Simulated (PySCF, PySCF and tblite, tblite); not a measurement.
# C₃H₈S: conformers and averaged spectra

Which conformers does C₃H₈S (`CCSC`) populate, and what do their averaged NMR parameters look like?

Programs: PySCF 2.14.0 with density-fitted response routines of our own, and tblite 0.8.0. All values are computed, except where a source is named. Atoms count from 0 throughout.

### 1 The starting structure

12 atoms, charge 0, multiplicity 1; geometry from: MMFF94s geometry.

Bonds of the start (Å): C0–C1 1.51, C0–H4 1.11, C0–H5 1.08, C0–H6 1.10, C1–H7 1.09, C1–H8 1.11, C1–S2 1.82, C3–H10 1.10, C3–H11 1.09, C3–H9 1.08, S2–C3 1.80.

### 2 GFN2-xTB relaxation, conformer 1

The job: settings as JSON, then the geometry in Å.

```
{"job": {"xc": "GFN2-xTB", "basis": "xTB", "kind": "relax"}, "charge": 0, "multiplicity": 1}
C     -1.393500    -0.401400    -0.446300
C     -0.768800     0.503300     0.589700
S      0.695100     1.388100    -0.043500
C      1.853600     0.024000    -0.193300
H     -2.308500    -0.860100    -0.027500
H     -0.740100    -1.211200    -0.752600
H     -1.693100     0.170200    -1.340400
H     -1.486800     1.252700     0.929000
H     -0.469300    -0.081500     1.484400
H      2.833800     0.410300    -0.449000
H      1.939900    -0.511200     0.767600
H      1.538900    -0.683900    -0.964100
```

The run is started by

```console
> OMP_NUM_THREADS=1 python ens_run.py task.json out
```

This one command runs the whole study; its stages follow in the order run.

What it wrote:

```text
step      E/eV     max force
  0    -373.76164    0.946
  1    -373.79022    0.264
  2    -373.79449    0.180
  3    -373.79791    0.141
  4    -373.80001    0.131
  5    -373.80127    0.084
  6    -373.80183    0.052
  7    -373.80213    0.050
  8    -373.80232    0.033
  9    -373.80232    0.033
 10    -373.80239    0.022
 11    -373.80247    0.015
 12    -373.80250    0.018
 13    -373.80255    0.018
 14    -373.80257    0.016
 15    -373.80259    0.014
 16    -373.80262    0.016
 17    -373.80265    0.018
 18    -373.80269    0.016
 19    -373.80272    0.015
 20    -373.80275    0.014
 21    -373.80279    0.015
 22    -373.80283    0.018
 23    -373.80287    0.020
 24    -373.80290    0.014
 25    -373.80292    0.009
 26    -373.80293    0.009
 27    -373.80294    0.009
 28    -373.80296    0.011
 29    -373.80297    0.010
 30    -373.80298    0.011
 31    -373.80299    0.012
 32    -373.80300    0.014
 33    -373.80302    0.010
 34    -373.80302    0.005
 35    -373.80303    0.004
 36    -373.80303    0.004
 37    -373.80303    0.004
 38    -373.80303    0.004
 39    -373.80303    0.004
 40    -373.80304    0.006
 41    -373.80304    0.007
 42    -373.80304    0.007
 43    -373.80304    0.007
 44    -373.80305    0.006
 45    -373.80305    0.005
 46    -373.80305    0.005
 47    -373.80305    0.003
```

The energy fell by 0.041 eV, and the atoms moved 0.03 Å (root mean square).

GFN2-xTB relaxation, conformer 2:

The job: settings as JSON, then the geometry in Å.

```
{"job": {"xc": "GFN2-xTB", "basis": "xTB", "kind": "relax"}, "charge": 0, "multiplicity": 1}
C     -1.960800     0.097000    -0.087600
C     -0.513600    -0.308500    -0.123000
S      0.533700     0.997000     0.606900
C      2.137300     0.212800     0.410300
H     -2.142400     1.007600    -0.665100
H     -2.325400     0.271700     0.933800
H     -2.587500    -0.690400    -0.522800
H     -0.367700    -1.228700     0.467500
H     -0.189800    -0.499700    -1.144400
H      2.163200    -0.732800     0.985500
H      2.344400     0.007300    -0.637600
H      2.910000     0.866100     0.811100
```

What it wrote:

```text
step      E/eV     max force
  0    -373.73383    0.936
  1    -373.75667    0.262
  2    -373.75979    0.133
  3    -373.76187    0.105
  4    -373.76302    0.099
  5    -373.76359    0.066
  6    -373.76389    0.054
  7    -373.76415    0.051
  8    -373.76437    0.039
  9    -373.76437    0.039
 10    -373.76445    0.023
 11    -373.76451    0.021
 12    -373.76454    0.022
 13    -373.76459    0.021
 14    -373.76462    0.015
 15    -373.76465    0.017
 16    -373.76468    0.017
 17    -373.76471    0.020
 18    -373.76473    0.014
 19    -373.76474    0.009
 20    -373.76475    0.007
 21    -373.76475    0.008
 22    -373.76476    0.008
 23    -373.76476    0.004
 24    -373.76476    0.003
```

Gain 0.031 eV; displacement 0.02 Å root mean square.

### 3 DFT optimisation, start 1: PBE0-D3(BJ)/def2-SVP

The job: settings as JSON, then the geometry in Å.

```
{"job": {"kind": "geom", "xc": "PBE0", "basis": "def2-SVP", "d3": "d3bj", "grid": 1, "maxiter": 40}, "charge": 0, "multiplicity": 1}
C     -1.428095    -0.409198    -0.445629
C     -0.770453     0.480336     0.592193
S      0.684844     1.374434    -0.051708
C      1.870555     0.006111    -0.182897
H     -2.334611    -0.849173    -0.034247
H     -0.763496    -1.215963    -0.746812
H     -1.690590     0.172054    -1.326501
H     -1.452225     1.266178     0.915477
H     -0.445828    -0.089416     1.463745
H      2.827547     0.449301    -0.436857
H      1.939260    -0.504586     0.773723
H      1.564289    -0.680763    -0.966439
```

What it wrote:

```text
step      E/eV     max force
  0    -14063.67659   0.8961
  1    -14063.71631   0.2299
  2    -14063.71711   0.0341
  3    -14063.71761   0.0359
  4    -14063.71769   0.0105
```

It took 14 s on 1 thread of Arm Neoverse V2, shared host; peak memory 0.39 GiB.

The energy fell by 0.041 eV, and the atoms moved 0.04 Å (root mean square).

### 4 DFT optimisation, start 2: PBE0-D3(BJ)/def2-SVP

The job: settings as JSON, then the geometry in Å.

```
{"job": {"kind": "geom", "xc": "PBE0", "basis": "def2-SVP", "d3": "d3bj", "grid": 1, "maxiter": 40}, "charge": 0, "multiplicity": 1}
C     -1.976700     0.093777    -0.090988
C     -0.518322    -0.318694    -0.117350
S      0.527903     1.000505     0.602161
C      2.055611     0.659002    -0.314343
H     -2.121020     1.007931    -0.661738
H     -2.300278     0.273313     0.931444
H     -2.593764    -0.691577    -0.522792
H     -0.354572    -1.222272     0.472257
H     -0.175174    -0.484809    -1.139876
H      2.398583    -0.347560    -0.089769
H      1.874856     0.772593    -1.380001
H      2.790684     1.384508     0.016999
```

What it wrote:

```text
step      E/eV     max force
  0    -14063.62851   0.8413
  1    -14063.67875   0.2856
  2    -14063.68001   0.5014
  3    -14063.68448   0.3807
  4    -14063.68908   0.3132
  5    -14063.69543   0.1630
  6    -14063.69704   0.2017
  7    -14063.69923   0.1165
  8    -14063.70047   0.0482
  9    -14063.70092   0.0752
 10    -14063.70096   0.0557
 11    -14063.70115   0.0107
```

It took 31 s on 1 thread of Arm Neoverse V2, shared host; peak memory 0.38 GiB.

The energy fell by 0.073 eV, and the atoms moved 0.28 Å (root mean square).

### 5 Shieldings, conformer 1: PBE0/pcSseg-1

The job: settings as JSON, then the geometry in Å.

```
{"job": {"xc": "PBE0", "basis": "pcSseg-1", "kind": "nmr", "pop": true}, "charge": 0, "multiplicity": 1}
C     -1.430742    -0.405216    -0.448346
C     -0.768571     0.487601     0.584553
S      0.699778     1.377277    -0.002871
C      1.867887     0.013444    -0.177340
H     -2.339571    -0.871590    -0.034825
H     -0.762405    -1.218276    -0.770686
H     -1.712519     0.172210    -1.341279
H     -1.455894     1.285862     0.906585
H     -0.498136    -0.078833     1.491867
H      2.827903     0.456199    -0.478816
H      2.012365    -0.515144     0.778158
H      1.561101    -0.704219    -0.952953
```

What it wrote:

```text
coarse grid: 9848 points
cycle   1  E = -516.9515181363  dE =  1.065e-01  |g| = 2.790e-01  |ddm| = 2.879e+00
cycle   2  E = -516.9542093199  dE = -2.691e-03  |g| = 2.780e-01  |ddm| = 5.611e-01
cycle   3  E = -516.9741456249  dE = -1.994e-02  |g| = 3.197e-02  |ddm| = 2.430e-01
cycle   4  E = -516.9743735126  dE = -2.279e-04  |g| = 1.478e-02  |ddm| = 5.781e-02
cycle   5  E = -516.9744270610  dE = -5.355e-05  |g| = 3.134e-03  |ddm| = 1.990e-02
cycle   6  E = -516.9744290183  dE = -1.957e-06  |g| = 9.753e-04  |ddm| = 3.365e-03
final grid: 88352 points
cycle   7  E = -517.0012142285  dE = -1.511e-05  |g| = 8.111e-03  |ddm| = 1.940e-02
cycle   8  E = -517.0012041413  dE =  1.009e-05  |g| = 1.028e-02  |ddm| = 1.433e-02
cycle   9  E = -517.0012304778  dE = -2.634e-05  |g| = 3.890e-04  |ddm| = 8.562e-03
cycle  10  E = -517.0012305165  dE = -3.867e-08  |g| = 1.149e-04  |ddm| = 5.199e-04
cycle  11  E = -517.0012305193  dE = -2.794e-09  |g| = 3.782e-05  |ddm| = 1.066e-04
cycle  12  E = -517.0012305196  dE = -3.492e-10  |g| = 9.334e-06  |ddm| = 4.667e-05
converged SCF energy = -517.0012305196

GIAO shielding tensors (ppm)
atom      isotropic    diamagn.    paramagn.     s11        s22        s33       span
  0 C      169.073     247.745     -78.673    146.801    174.587    185.829     39.028
  1 C      151.763     248.815     -97.052    139.147    146.393    169.749     30.602
  2 S      540.566    1056.043    -515.476    443.046    456.779    721.875    278.829
  3 C      166.611     249.891     -83.280    148.385    164.546    186.903     38.518
  4 H       30.044      28.650       1.394     25.239     27.195     37.697     12.459
  5 H       29.911      30.631      -0.720     25.035     29.982     34.716      9.680
  6 H       30.351      29.291       1.060     26.397     28.241     36.414     10.016
  7 H       29.052      29.835      -0.783     23.072     27.839     36.246     13.174
  8 H       29.039      30.839      -1.800     23.298     28.612     35.208     11.911
  9 H       29.461      28.439       1.022     24.627     26.382     37.374     12.747
 10 H       29.608      29.805      -0.197     24.821     26.950     37.054     12.233
 11 H       28.990      30.368      -1.378     23.489     27.850     35.630     12.140
```

Wall time 6.7 s (1 thread of Arm Neoverse V2, shared host); peak memory 0.57 GiB.

In short: HOMO -6.29 eV, LUMO 1.22 eV; dipole 1.70 D.

### 6 Single-point energy, conformer 1: PBE0/def2-TZVP

The job, as its differences from that of step 5:

```diff
@@ -1,2 +1,2 @@
-{"job": {"xc": "PBE0", "basis": "pcSseg-1", "kind": "nmr", "pop": true}, "charge": 0, "multiplicity": 1}
+{"job": {"xc": "PBE0", "basis": "def2-TZVP", "kind": "sp"}, "charge": 0, "multiplicity": 1}
 C     -1.430742    -0.405216    -0.448346
```

What it wrote:

```text
coarse grid: 9848 points
cycle   1  E = -517.0723963084  dE =  9.332e-02  |g| = 3.042e-01  |ddm| = 2.316e+00
cycle   2  E = -517.0732628775  dE = -8.666e-04  |g| = 3.113e-01  |ddm| = 5.937e-01
cycle   3  E = -517.0981005496  dE = -2.484e-02  |g| = 3.750e-02  |ddm| = 2.743e-01
cycle   4  E = -517.0983822602  dE = -2.817e-04  |g| = 1.940e-02  |ddm| = 4.818e-02
cycle   5  E = -517.0984774510  dE = -9.519e-05  |g| = 3.650e-03  |ddm| = 1.785e-02
cycle   6  E = -517.0984799089  dE = -2.458e-06  |g| = 1.239e-03  |ddm| = 3.563e-03
final grid: 88352 points
cycle   7  E = -517.0921986702  dE = -3.647e-05  |g| = 9.097e-03  |ddm| = 3.911e-02
cycle   8  E = -517.0921865979  dE =  1.207e-05  |g| = 1.120e-02  |ddm| = 1.217e-02
cycle   9  E = -517.0922165793  dE = -2.998e-05  |g| = 6.861e-04  |ddm| = 7.378e-03
cycle  10  E = -517.0922166993  dE = -1.199e-07  |g| = 1.734e-04  |ddm| = 6.410e-04
cycle  11  E = -517.0922167061  dE = -6.835e-09  |g| = 5.345e-05  |ddm| = 1.461e-04
cycle  12  E = -517.0922167068  dE = -6.519e-10  |g| = 1.537e-05  |ddm| = 5.073e-05
converged SCF energy = -517.0922167068
```

Run time: 5 s. Hardware: 1 thread of Arm Neoverse V2, shared host; peak memory 0.77 GiB.

This run: HOMO -6.24 eV, LUMO 1.03 eV; dipole 1.61 D.

### 7 Shieldings, conformer 2: PBE0/pcSseg-1

The job: settings as JSON, then the geometry in Å.

```
{"job": {"xc": "PBE0", "basis": "pcSseg-1", "kind": "nmr", "pop": false}, "charge": 0, "multiplicity": 1}
C     -2.007393     0.056928    -0.012945
C     -0.542977    -0.198506    -0.315481
S      0.464716     1.191162     0.273653
C      2.096159     0.615785    -0.230014
H     -2.362298     0.970036    -0.514123
H     -2.173377     0.178788     1.068466
H     -2.626469    -0.784162    -0.359440
H     -0.198434    -1.123555     0.176854
H     -0.384527    -0.321056    -1.400294
H      2.360152    -0.334270     0.260590
H      2.162266     0.493752    -1.322231
H      2.819990     1.381816     0.080969
```

What it wrote:

```text
coarse grid: 9848 points
cycle   1  E = -516.9518170399  dE =  1.094e-01  |g| = 2.748e-01  |ddm| = 2.891e+00
cycle   2  E = -516.9547849200  dE = -2.968e-03  |g| = 2.714e-01  |ddm| = 5.675e-01
cycle   3  E = -516.9740493735  dE = -1.926e-02  |g| = 2.538e-02  |ddm| = 2.424e-01
cycle   4  E = -516.9741691620  dE = -1.198e-04  |g| = 1.424e-02  |ddm| = 4.469e-02
cycle   5  E = -516.9742200613  dE = -5.090e-05  |g| = 3.139e-03  |ddm| = 1.862e-02
cycle   6  E = -516.9742221776  dE = -2.116e-06  |g| = 1.071e-03  |ddm| = 3.061e-03
final grid: 88352 points
cycle   7  E = -517.0008343946  dE = -1.513e-05  |g| = 8.176e-03  |ddm| = 1.957e-02
cycle   8  E = -517.0008262517  dE =  8.143e-06  |g| = 9.960e-03  |ddm| = 1.404e-02
cycle   9  E = -517.0008507955  dE = -2.454e-05  |g| = 4.165e-04  |ddm| = 8.160e-03
cycle  10  E = -517.0008508392  dE = -4.369e-08  |g| = 1.211e-04  |ddm| = 5.210e-04
cycle  11  E = -517.0008508425  dE = -3.274e-09  |g| = 2.788e-05  |ddm| = 9.958e-05
cycle  12  E = -517.0008508426  dE = -1.880e-10  |g| = 9.044e-06  |ddm| = 3.514e-05
converged SCF energy = -517.0008508426

GIAO shielding tensors (ppm)
atom      isotropic    diamagn.    paramagn.     s11        s22        s33       span
  0 C      169.993     245.684     -75.691    159.023    163.941    187.016     27.993
  1 C      149.301     250.942    -101.641    126.960    150.857    170.086     43.126
  2 S      558.209    1057.011    -498.803    421.922    464.293    788.411    366.489
  3 C      163.365     249.772     -86.406    149.134    155.888    185.074     35.940
  4 H       30.101      28.586       1.515     25.699     28.419     36.187     10.488
  5 H       30.103      28.867       1.236     25.687     28.443     36.180     10.492
  6 H       29.954      28.005       1.949     25.304     27.069     37.488     12.184
  7 H       29.002      32.029      -3.027     24.069     28.209     34.729     10.661
  8 H       29.027      31.660      -2.633     24.108     28.250     34.722     10.614
  9 H       29.285      30.018      -0.733     24.280     27.090     36.485     12.205
 10 H       29.280      29.644      -0.364     24.245     27.102     36.494     12.249
 11 H       29.431      28.399       1.032     24.554     26.233     37.505     12.951
```

Run time: 5.5 s. Hardware: 1 thread of Arm Neoverse V2, shared host; peak memory 0.56 GiB.

Key values: HOMO -6.25 eV, LUMO 0.99 eV; dipole 1.66 D.

### 8 Single-point energy, conformer 2: PBE0/def2-TZVP

The job, as its differences from that of step 7:

```diff
@@ -1,2 +1,2 @@
-{"job": {"xc": "PBE0", "basis": "pcSseg-1", "kind": "nmr", "pop": false}, "charge": 0, "multiplicity": 1}
+{"job": {"xc": "PBE0", "basis": "def2-TZVP", "kind": "sp"}, "charge": 0, "multiplicity": 1}
 C     -2.007393     0.056928    -0.012945
```

What it wrote:

```text
coarse grid: 9848 points
cycle   1  E = -517.0737066075  dE =  9.565e-02  |g| = 2.992e-01  |ddm| = 2.322e+00
cycle   2  E = -517.0753396476  dE = -1.633e-03  |g| = 3.009e-01  |ddm| = 5.829e-01
cycle   3  E = -517.0989014318  dE = -2.356e-02  |g| = 2.938e-02  |ddm| = 2.548e-01
cycle   4  E = -517.0990304763  dE = -1.290e-04  |g| = 1.861e-02  |ddm| = 4.180e-02
cycle   5  E = -517.0991193604  dE = -8.888e-05  |g| = 3.508e-03  |ddm| = 1.766e-02
cycle   6  E = -517.0991219309  dE = -2.570e-06  |g| = 1.219e-03  |ddm| = 2.952e-03
final grid: 88352 points
cycle   7  E = -517.0923645571  dE = -3.547e-05  |g| = 9.547e-03  |ddm| = 3.576e-02
cycle   8  E = -517.0923536377  dE =  1.092e-05  |g| = 1.137e-02  |ddm| = 1.325e-02
cycle   9  E = -517.0923841397  dE = -3.050e-05  |g| = 6.723e-04  |ddm| = 7.942e-03
cycle  10  E = -517.0923842505  dE = -1.108e-07  |g| = 2.192e-04  |ddm| = 6.754e-04
cycle  11  E = -517.0923842618  dE = -1.130e-08  |g| = 4.369e-05  |ddm| = 1.509e-04
cycle  12  E = -517.0923842622  dE = -4.104e-10  |g| = 1.424e-05  |ddm| = 4.148e-05
converged SCF energy = -517.0923842622
```

Wall time 4.9 s (1 thread of Arm Neoverse V2, shared host); peak memory 0.75 GiB.

This run: HOMO -6.20 eV, LUMO 0.81 eV; dipole 1.59 D.

### 9 Averages: properties at PBE0/pcSseg-1

The job: settings as JSON, then the geometry in Å.

```
{"job": {"study": "conf", "smiles": "CCSC", "search": {"seed": 3863, "n_embed": 90, "ff_keep": 14, "window": 4.0, "nmax": 5, "temps": [150, 200, 250, 298.15, 400], "t_ref": 298.15, "order": 0.0005, "geom": true}, "level": {"nmr": {"xc": "PBE0", "basis": "pcSseg-1"}, "sp": {"xc": "PBE0", "basis": "def2-TZVP"}}, "kind": "conf"}, "charge": 0, "multiplicity": 1}
C     -1.430742    -0.405216    -0.448346
C     -0.768571     0.487601     0.584553
S      0.699778     1.377277    -0.002871
C      1.867887     0.013444    -0.177340
H     -2.339571    -0.871590    -0.034825
H     -0.762405    -1.218276    -0.770686
H     -1.712519     0.172210    -1.341279
H     -1.455894     1.285862     0.906585
H     -0.498136    -0.078833     1.491867
H      2.827903     0.456199    -0.478816
H      2.012365    -0.515144     0.778158
H      1.561101    -0.704219    -0.952953
```

What it wrote:

```text
conformer  sym    E(xTB)   E(DFT)   G(298.15 K)  weight  dipole/D
    1     C1      0.000    0.000    0.000   0.6511    1.613
    2     Cs      0.805    0.091    0.370   0.3489    1.588

mean shielding (ppm) by class
class atoms           150 K      200 K      250 K   298.15 K      400 K
  0 C  0            169.383    169.388    169.392    169.394    169.396
  1 C  1            150.933    150.919    150.909    150.904    150.898
  2 S  2             546.51    546.616    546.683    546.723    546.762
  3 C  3            165.518    165.498    165.486    165.479    165.471
  4 H  4,5,6         30.085     30.085     30.085     30.085     30.085
  5 H  7,8           29.035     29.035     29.035     29.035     29.035
  6 H  9,10,11       29.346     29.346     29.346     29.346     29.346
```

It took 23 s on 1 thread of Arm Neoverse V2, shared host. This counts the runs that the step sums up.

The search (ETKDG and KDG, MMFF94s, GFN2-xTB) embedded 90 structures, kept 2 distinct ones after the force field and 2 after xTB; 2 were carried on (window 4.0 kcal/mol at the search's own energies). Energies: PBE0/def2-TZVP with D3(BJ).

The conformers at 298 K:

```csv
no.,group,mirror pair,ΔE xTB,ΔE DFT,ΔG,weight (%),μ (D),C0–C1–S2–C3 (°),"A, B, C (GHz)"
1,C1,yes,0.00,0.00,0.00,65.1,1.61,-70,"9.71, 3.89, 3.18"
2,Cs,no,0.81,0.09,0.37,34.9,1.59,-180,"16.08, 3.17, 2.79"
```

Energies in kcal/mol. ΔG holds xTB vibrations and rotation, symmetry numbers and mirror pairs.

Weights (%) by temperature:

```csv
no.,150 K,200 K,250 K,298 K,400 K
1,66.3,65.7,65.3,65.1,64.9
2,33.7,34.3,34.7,34.9,35.1
```

How the weights hang on the way they are made:

```csv
scheme,1,2,mean μ (D)
DFT free energy,65,35,1.60
"DFT energy, symmetry counted",70,30,1.60
DFT energy alone,54,46,1.60
"xTB energy, symmetry counted",89,11,1.61
xTB free energy,86,14,1.61
lowest conformer only,100,0,1.61
equal weights,50,50,1.60
```

Shifts against references run at the same level (¹H TMS 31.27, ¹³C TMS 184.4, ³³S CS2 496 ppm of shielding), by class of atoms, at 298 K:

```csv
atoms,environment,no. 1,no. 2,average
C1,sp3 CH2 bonded to S,32.6,35.1,33.5
C3,methyl carbon bonded to S,17.8,21.0,18.9
C0,methyl carbon,15.3,14.4,15.0
"H7, H8",hydrogen on an sp3 CH2 bonded to S,2.22,2.25,2.23
"H9, H10, H11",hydrogen on a methyl carbon bonded to S,1.91,1.93,1.92
"H4, H5, H6",hydrogen on a methyl carbon,1.16,1.21,1.18
S2,sulfide sulfur,-45,-63,-51
```

Effective distances for nuclear Overhauser effects, ⟨r⁻⁶⟩^(−1/6) over all pairs of two classes (Å): H4···H7 2.64; H7···H9 3.19; H4···H9 3.46.

[end of part 1 of 4]
